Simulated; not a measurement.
Input for the program: R-RI-MP2/aug-cc-pV(T+d)Z on CH4O (SMILES CO) with ghost functions. Files ending in .json are basis or fitting sets from the Basis Set Exchange.

Input:
```yaml
crystal:
  periodic: [false, false, false]
  atoms:
    - {symbol: C, position_ang: [-0.52141351, -0.45723633, -0.31723253]}
    - {symbol: O, position_ang: [0.13506184, 0.73318891, 0.09352911]}
    - {symbol: H, position_ang: [0.16233157, -1.15025171, -0.81906902]}
    - {symbol: H, position_ang: [-1.29800949, -0.16694498, -1.02376065]}
    - {symbol: H, position_ang: [-0.99145332, -0.97866530, 0.52415896]}
    - {symbol: H, position_ang: [0.79730805, 0.49673211, 0.75477894]}
basis:
  gaussian:
    orbitals: aug-cc-pV_T+d_Z.json
    fitting: {mean_field: def2-universal-JKFIT, correlation: aug-cc-pVTZ-RIFIT.json}
    ghost_atoms:
      - {symbol: C, position_ang: [-0.55578178, 0.98151363, 3.33463300]}
      - {symbol: Cl, position_ang: [0.92292537, -0.04130708, 3.20544274]}
      - {symbol: H, position_ang: [-0.31787789, 1.83206588, 3.96552222]}
      - {symbol: H, position_ang: [-0.82206040, 1.29802716, 2.33078980]}
      - {symbol: H, position_ang: [-1.34005155, 0.37789124, 3.78045524]}
magnetization: {spin_polarized: false}
correlation: {method: mp2, electrons: outside_noble_gas}
scf: {lower_state_search: off}
```

The head of its log:

```
WARN dft: RAYON_NUM_THREADS=1 ignored (pool sized by the plan → 1); use --threads N
Functional definition: HF
these checks for a lower state are left out or cut short: stability, starts, cluster_reference, orbital_swaps, neighbouring_geometries, increment
integrals: 0.45 GiB planned
481 factors; integrals over basis functions are off by at most 1.4e0 eV
mean field: 0.73 GiB planned
mean field evaluation 1: about -3129.8713 eV, gradient 3.1e1 eV
mean field evaluation 2: about -3131.2733 eV, gradient 1.8e1 eV
mean field evaluation 4: about -3131.8076 eV, gradient 6.7e-1 eV
mean field -3131.80901736 eV, -115.0918585716 hartree, gradient 1.4e-6 eV, S^2 0.000000; 0 other end points of the search recorded, 0 dependent functions left out
2 core orbitals not correlated
787 factors; their error is unknown
reference -3131.80901736 eV, -115.0918585716 hartree; 7, 7 occupied and 345, 345 virtual orbitals, 787 factors
```

Question: Predict the final total energy.

Answer: -115.5292 hartree.
